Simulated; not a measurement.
# Molecular dynamics of BH7NP

Input:

```yaml
crystal:
  periodic: [false, false, false]
  atoms:
    - { symbol: B, position_ang: [0.047325, -0.611989, 0.412459] }
    - { symbol: "N", position_ang: [1.134271, 0.427794, 0.757914] }
    - { symbol: H, position_ang: [0.418037, -1.576362, -0.225866] }
    - { symbol: H, position_ang: [-0.836899, -0.718766, 1.238984] }
    - { symbol: H, position_ang: [0.234026, 0.823277, -0.208755] }
    - { symbol: P, position_ang: [-1.07886, 0.698871, -1.301503] }
    - { symbol: H, position_ang: [2.095532, 0.274425, 0.443774] }
    - { symbol: H, position_ang: [1.090076, 0.914388, 1.656505] }
    - { symbol: H, position_ang: [-0.859594, -0.440181, -2.138279] }
    - { symbol: H, position_ang: [-2.244014, 0.208542, -0.635135] }
basis:
  gaussian: { orbitals: def2-SVP }
hamiltonian:
  xc: pbe
md:
  timestep: 0.5
  n_steps: 200
  ensemble: nve
  temperature: 300.0
  initial_velocities: maxwell_boltzmann
  seed: 4737
```

Command:

```bash
$ dft run input.yaml --threads 2 --pin off --max-ram 3072MiB --backend cpu --events-out ev --progress --plain --runs-dir out
```

It starts at the highest image of a converged band. Of that band: Neighbouring images differ by up to 1.4 eV, so the band resolves the path poorly. A vibrational analysis at the climbing image gives one clearly imaginary mode, 1244i cm⁻¹: a first-order saddle point.

Output, in part (one step line in 3, the closing report, with atoms numbered from 0):

```
md step     0: t =     0.00 fs  T =   300.0 K  F+E_penalty+E_count = -11555.60099806 eV  E_kin = 0.310224 eV  conserved = -11555.29077406 eV  (26 SCF iters)
md step     3: t =     1.50 fs  T =   254.6 K  F+E_penalty+E_count = -11555.55327495 eV  E_kin = 0.263234 eV  conserved = -11555.29004107 eV  (31 SCF iters)
md step     6: t =     3.00 fs  T =   189.1 K  F+E_penalty+E_count = -11555.48503765 eV  E_kin = 0.195496 eV  conserved = -11555.28954198 eV  (31 SCF iters)
md step     9: t =     4.50 fs  T =   166.2 K  F+E_penalty+E_count = -11555.46168122 eV  E_kin = 0.171878 eV  conserved = -11555.28980339 eV  (29 SCF iters)
md step    12: t =     6.00 fs  T =   165.2 K  F+E_penalty+E_count = -11555.46062729 eV  E_kin = 0.170797 eV  conserved = -11555.28983004 eV  (28 SCF iters)
md step    15: t =     7.50 fs  T =   177.2 K  F+E_penalty+E_count = -11555.47334243 eV  E_kin = 0.183279 eV  conserved = -11555.29006381 eV  (28 SCF iters)
md step    18: t =     9.00 fs  T =   173.6 K  F+E_penalty+E_count = -11555.46993487 eV  E_kin = 0.179551 eV  conserved = -11555.29038412 eV  (28 SCF iters)
md step    21: t =    10.50 fs  T =   136.7 K  F+E_penalty+E_count = -11555.43077435 eV  E_kin = 0.141316 eV  conserved = -11555.28945809 eV  (28 SCF iters)
md step    24: t =    12.00 fs  T =   165.3 K  F+E_penalty+E_count = -11555.46038715 eV  E_kin = 0.170947 eV  conserved = -11555.28943971 eV  (29 SCF iters)
md step    27: t =    13.50 fs  T =   261.1 K  F+E_penalty+E_count = -11555.56049989 eV  E_kin = 0.270024 eV  conserved = -11555.29047565 eV  (29 SCF iters)
md step    30: t =    15.00 fs  T =   311.5 K  F+E_penalty+E_count = -11555.61237590 eV  E_kin = 0.322112 eV  conserved = -11555.29026397 eV  (29 SCF iters)
md step    33: t =    16.50 fs  T =   332.2 K  F+E_penalty+E_count = -11555.63308733 eV  E_kin = 0.343479 eV  conserved = -11555.28960793 eV  (29 SCF iters)
md step    36: t =    18.00 fs  T =   393.2 K  F+E_penalty+E_count = -11555.69651916 eV  E_kin = 0.406614 eV  conserved = -11555.28990552 eV  (29 SCF iters)
md step    39: t =    19.50 fs  T =   475.3 K  F+E_penalty+E_count = -11555.78132568 eV  E_kin = 0.491507 eV  conserved = -11555.28981859 eV  (28 SCF iters)
md step    42: t =    21.00 fs  T =   582.0 K  F+E_penalty+E_count = -11555.89166602 eV  E_kin = 0.601831 eV  conserved = -11555.28983501 eV  (28 SCF iters)
md step    45: t =    22.50 fs  T =   704.8 K  F+E_penalty+E_count = -11556.01921232 eV  E_kin = 0.728816 eV  conserved = -11555.29039655 eV  (28 SCF iters)
md step    48: t =    24.00 fs  T =   789.5 K  F+E_penalty+E_count = -11556.10644339 eV  E_kin = 0.816420 eV  conserved = -11555.29002371 eV  (28 SCF iters)
md step    51: t =    25.50 fs  T =   877.7 K  F+E_penalty+E_count = -11556.19712039 eV  E_kin = 0.907578 eV  conserved = -11555.28954217 eV  (28 SCF iters)
md step    54: t =    27.00 fs  T =  1015.5 K  F+E_penalty+E_count = -11556.34052221 eV  E_kin = 1.050144 eV  conserved = -11555.29037849 eV  (28 SCF iters)
md step    57: t =    28.50 fs  T =  1118.8 K  F+E_penalty+E_count = -11556.44757021 eV  E_kin = 1.156962 eV  conserved = -11555.29060869 eV  (29 SCF iters)
md step    60: t =    30.00 fs  T =  1156.5 K  F+E_penalty+E_count = -11556.48605717 eV  E_kin = 1.195928 eV  conserved = -11555.29012923 eV  (29 SCF iters)
md step    63: t =    31.50 fs  T =  1179.2 K  F+E_penalty+E_count = -11556.50945178 eV  E_kin = 1.219387 eV  conserved = -11555.29006475 eV  (29 SCF iters)
md step    66: t =    33.00 fs  T =  1203.8 K  F+E_penalty+E_count = -11556.53472883 eV  E_kin = 1.244823 eV  conserved = -11555.28990571 eV  (29 SCF iters)
md step    69: t =    34.50 fs  T =  1251.6 K  F+E_penalty+E_count = -11556.58393317 eV  E_kin = 1.294254 eV  conserved = -11555.28967905 eV  (28 SCF iters)
md step    72: t =    36.00 fs  T =  1337.5 K  F+E_penalty+E_count = -11556.67343807 eV  E_kin = 1.383093 eV  conserved = -11555.29034501 eV  (28 SCF iters)
md step    75: t =    37.50 fs  T =  1390.3 K  F+E_penalty+E_count = -11556.72810419 eV  E_kin = 1.437641 eV  conserved = -11555.29046341 eV  (27 SCF iters)
md step    78: t =    39.00 fs  T =  1403.4 K  F+E_penalty+E_count = -11556.74078797 eV  E_kin = 1.451268 eV  conserved = -11555.28951969 eV  (26 SCF iters)
md step    81: t =    40.50 fs  T =  1473.3 K  F+E_penalty+E_count = -11556.81336865 eV  E_kin = 1.523546 eV  conserved = -11555.28982226 eV  (29 SCF iters)
md step    84: t =    42.00 fs  T =  1567.6 K  F+E_penalty+E_count = -11556.91165861 eV  E_kin = 1.621029 eV  conserved = -11555.29062994 eV  (29 SCF iters)
md step    87: t =    43.50 fs  T =  1594.4 K  F+E_penalty+E_count = -11556.93913126 eV  E_kin = 1.648750 eV  conserved = -11555.29038171 eV  (29 SCF iters)
md step    90: t =    45.00 fs  T =  1571.2 K  F+E_penalty+E_count = -11556.91489314 eV  E_kin = 1.624756 eV  conserved = -11555.29013750 eV  (29 SCF iters)
md step    93: t =    46.50 fs  T =  1532.5 K  F+E_penalty+E_count = -11556.87469678 eV  E_kin = 1.584753 eV  conserved = -11555.28994385 eV  (28 SCF iters)
md step    96: t =    48.00 fs  T =  1512.4 K  F+E_penalty+E_count = -11556.85341071 eV  E_kin = 1.563979 eV  conserved = -11555.28943178 eV  (28 SCF iters)
md step    99: t =    49.50 fs  T =  1561.9 K  F+E_penalty+E_count = -11556.90505832 eV  E_kin = 1.615160 eV  conserved = -11555.28989814 eV  (28 SCF iters)
md step   102: t =    51.00 fs  T =  1627.2 K  F+E_penalty+E_count = -11556.97324408 eV  E_kin = 1.682677 eV  conserved = -11555.29056734 eV  (29 SCF iters)
md step   105: t =    52.50 fs  T =  1635.3 K  F+E_penalty+E_count = -11556.98110818 eV  E_kin = 1.691059 eV  conserved = -11555.29004958 eV  (28 SCF iters)
md step   108: t =    54.00 fs  T =  1638.2 K  F+E_penalty+E_count = -11556.98368675 eV  E_kin = 1.693985 eV  conserved = -11555.28970175 eV  (28 SCF iters)
md step   111: t =    55.50 fs  T =  1670.1 K  F+E_penalty+E_count = -11557.01735764 eV  E_kin = 1.727064 eV  conserved = -11555.29029405 eV  (28 SCF iters)
md step   114: t =    57.00 fs  T =  1674.1 K  F+E_penalty+E_count = -11557.02138699 eV  E_kin = 1.731171 eV  conserved = -11555.29021573 eV  (28 SCF iters)
md step   117: t =    58.50 fs  T =  1650.3 K  F+E_penalty+E_count = -11556.99663291 eV  E_kin = 1.706503 eV  conserved = -11555.29013030 eV  (26 SCF iters)
md step   120: t =    60.00 fs  T =  1610.9 K  F+E_penalty+E_count = -11556.95592200 eV  E_kin = 1.665801 eV  conserved = -11555.29012076 eV  (27 SCF iters)
md step   123: t =    61.50 fs  T =  1566.3 K  F+E_penalty+E_count = -11556.90929153 eV  E_kin = 1.619672 eV  conserved = -11555.28961941 eV  (27 SCF iters)
md step   126: t =    63.00 fs  T =  1572.7 K  F+E_penalty+E_count = -11556.91585582 eV  E_kin = 1.626252 eV  conserved = -11555.28960420 eV  (27 SCF iters)
md step   129: t =    64.50 fs  T =  1626.0 K  F+E_penalty+E_count = -11556.97186641 eV  E_kin = 1.681450 eV  conserved = -11555.29041683 eV  (27 SCF iters)
md step   132: t =    66.00 fs  T =  1636.7 K  F+E_penalty+E_count = -11556.98293139 eV  E_kin = 1.692445 eV  conserved = -11555.29048682 eV  (28 SCF iters)
md step   135: t =    67.50 fs  T =  1592.0 K  F+E_penalty+E_count = -11556.93622301 eV  E_kin = 1.646229 eV  conserved = -11555.28999411 eV  (29 SCF iters)
md step   138: t =    69.00 fs  T =  1548.2 K  F+E_penalty+E_count = -11556.89077828 eV  E_kin = 1.600952 eV  conserved = -11555.28982607 eV  (29 SCF iters)
md step   141: t =    70.50 fs  T =  1530.7 K  F+E_penalty+E_count = -11556.87265656 eV  E_kin = 1.582837 eV  conserved = -11555.28981950 eV  (29 SCF iters)
md step   144: t =    72.00 fs  T =  1542.0 K  F+E_penalty+E_count = -11556.88447893 eV  E_kin = 1.594548 eV  conserved = -11555.28993117 eV  (29 SCF iters)
md step   147: t =    73.50 fs  T =  1562.1 K  F+E_penalty+E_count = -11556.90562569 eV  E_kin = 1.615285 eV  conserved = -11555.29034043 eV  (29 SCF iters)
md step   150: t =    75.00 fs  T =  1551.1 K  F+E_penalty+E_count = -11556.89389445 eV  E_kin = 1.603954 eV  conserved = -11555.28994051 eV  (29 SCF iters)
md step   153: t =    76.50 fs  T =  1555.1 K  F+E_penalty+E_count = -11556.89756220 eV  E_kin = 1.608055 eV  conserved = -11555.28950672 eV  (28 SCF iters)
md step   156: t =    78.00 fs  T =  1620.2 K  F+E_penalty+E_count = -11556.96553362 eV  E_kin = 1.675456 eV  conserved = -11555.29007713 eV  (28 SCF iters)
md step   159: t =    79.50 fs  T =  1683.8 K  F+E_penalty+E_count = -11557.03171466 eV  E_kin = 1.741231 eV  conserved = -11555.29048387 eV  (28 SCF iters)
md step   162: t =    81.00 fs  T =  1691.9 K  F+E_penalty+E_count = -11557.03995922 eV  E_kin = 1.749598 eV  conserved = -11555.29036132 eV  (28 SCF iters)
md step   165: t =    82.50 fs  T =  1654.1 K  F+E_penalty+E_count = -11557.00063709 eV  E_kin = 1.710493 eV  conserved = -11555.29014434 eV  (28 SCF iters)
md step   168: t =    84.00 fs  T =  1602.7 K  F+E_penalty+E_count = -11556.94708471 eV  E_kin = 1.657347 eV  conserved = -11555.28973748 eV  (28 SCF iters)
md step   171: t =    85.50 fs  T =  1587.1 K  F+E_penalty+E_count = -11556.93084173 eV  E_kin = 1.641142 eV  conserved = -11555.28970016 eV  (28 SCF iters)
md step   174: t =    87.00 fs  T =  1607.3 K  F+E_penalty+E_count = -11556.95237580 eV  E_kin = 1.662042 eV  conserved = -11555.29033408 eV  (29 SCF iters)
md step   177: t =    88.50 fs  T =  1593.9 K  F+E_penalty+E_count = -11556.93850424 eV  E_kin = 1.648193 eV  conserved = -11555.29031174 eV  (28 SCF iters)
md step   180: t =    90.00 fs  T =  1549.4 K  F+E_penalty+E_count = -11556.89180002 eV  E_kin = 1.602163 eV  conserved = -11555.28963660 eV  (28 SCF iters)
md step   183: t =    91.50 fs  T =  1548.5 K  F+E_penalty+E_count = -11556.89101683 eV  E_kin = 1.601304 eV  conserved = -11555.28971288 eV  (28 SCF iters)
md step   186: t =    93.00 fs  T =  1586.5 K  F+E_penalty+E_count = -11556.93077554 eV  E_kin = 1.640551 eV  conserved = -11555.29022475 eV  (28 SCF iters)
md step   189: t =    94.50 fs  T =  1606.2 K  F+E_penalty+E_count = -11556.95123035 eV  E_kin = 1.660974 eV  conserved = -11555.29025677 eV  (29 SCF iters)
md step   192: t =    96.00 fs  T =  1593.5 K  F+E_penalty+E_count = -11556.93815440 eV  E_kin = 1.647801 eV  conserved = -11555.29035292 eV  (28 SCF iters)
md step   195: t =    97.50 fs  T =  1544.4 K  F+E_penalty+E_count = -11556.88695849 eV  E_kin = 1.597033 eV  conserved = -11555.28992587 eV  (28 SCF iters)
md step   198: t =    99.00 fs  T =  1511.3 K  F+E_penalty+E_count = -11556.85216548 eV  E_kin = 1.562767 eV  conserved = -11555.28939845 eV  (28 SCF iters)
md step   200: t =   100.00 fs  T =  1530.9 K  F+E_penalty+E_count = -11556.87276267 eV  E_kin = 1.583097 eV  conserved = -11555.28966547 eV  (27 SCF iters)
Total energy: -11556.87280397 eV, -424.7072420161 hartree
Atom 0 at     1.093810    -1.131307     1.921437 Å, force    -0.928568    -1.657967     0.145170 eV/Å
Atom 1 at     2.100585    -0.206684     1.800862 Å, force    -0.534696     1.211592     1.043178 eV/Å
Atom 2 at     1.015097    -2.056062     1.112496 Å, force     0.056215     0.290021    -0.022164 eV/Å
Atom 3 at     0.303181    -1.168919     2.858427 Å, force     0.218653     0.312962    -0.032988 eV/Å
Atom 4 at    -2.554579     2.307535    -2.453180 Å, force    -0.306673     1.060770    -0.243607 eV/Å
Atom 5 at    -1.935572     1.071599    -2.299594 Å, force     0.395299    -1.343338     0.110708 eV/Å
Atom 6 at     2.595488    -0.139558     0.931323 Å, force     0.750347     0.311556    -0.491052 eV/Å
Atom 7 at     2.082952     0.623472     2.426853 Å, force     0.436723    -0.465689    -0.644988 eV/Å
Atom 8 at    -0.942239     1.270992    -3.306339 Å, force    -0.172690     0.068496    -0.602496 eV/Å
Atom 9 at    -0.928209     1.580563    -1.444285 Å, force     0.085391     0.211597     0.738239 eV/Å
Dipole moment:     0.341194     0.559153    -0.117019 e Å
```

The run went to its last step. The conserved energy stayed within 0.16 meV per atom of its start (net change 0.11 meV per atom), so the integration is sound. The kinetic energy rose, since the run started high on the potential surface and went downhill. It ends in pieces (BH4N + H3P), so much of that is their flight and rotation, not heat. A run of 0.1 ps of so small a system gives no equilibrium averages. The orbitals stay closed-shell, which can raise the energy where a bond breaks towards radicals; this wasn't checked here.

Between its relaxed ends the band would form B1–P6, N2–H5 and break H5–P6. These pairs go: B1–P6 2.43 → 5.64 Å, N2–H5 1.38 → 6.79 Å, H5–P6 1.71 → 1.39 Å. In the last frame they stand as before the step (other bonds may differ from the relaxed reactants and products). It ends as BH4N + H3P. Pairs count as bonded within 1.25 times the sum of covalent radii (0.12 Å more for H–H).

Last frame:

```xyz
10
Properties=species:S:1:pos:R:3
B 1.094 -1.131 1.921
N 2.101 -0.207 1.801
H 1.015 -2.056 1.113
H 0.303 -1.169 2.858
H -2.555 2.308 -2.453
P -1.936 1.072 -2.300
H 2.595 -0.140 0.931
H 2.083 0.624 2.427
H -0.942 1.271 -3.306
H -0.928 1.581 -1.444
```

Run time: 2 min on 2 threads of AMD EPYC 9R14 (Zen 4), with other jobs on the host, peak memory 0.13 GiB.
